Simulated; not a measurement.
Cs2SnI6 (Fm-3m, No. 225): band gap by level of theory

No measured value is used here.

```csv
level (code),value (eV)
PBE,0.16
PBEsol,0.08
dielectric-dependent PBEsol hybrid,1.15
HSE06,0.92
PBE0,1.57
```

Computed values are for a static lattice. Levels without +SOC have no spin–orbit coupling; where heavier elements are present it shifts gaps, mostly down, and can invert bands.  The dielectric-dependent PBEsol hybrid took an exact-exchange fraction of 0.192 (1/ε∞ as computed). Values are at the measured cell. Cutoffs and k meshes differ between the levels. The program's density-functional and Hartree–Fock values are scalar-relativistic unless marked +SOC, with PAW data made under PBE.

The program is a code for electronic structure.
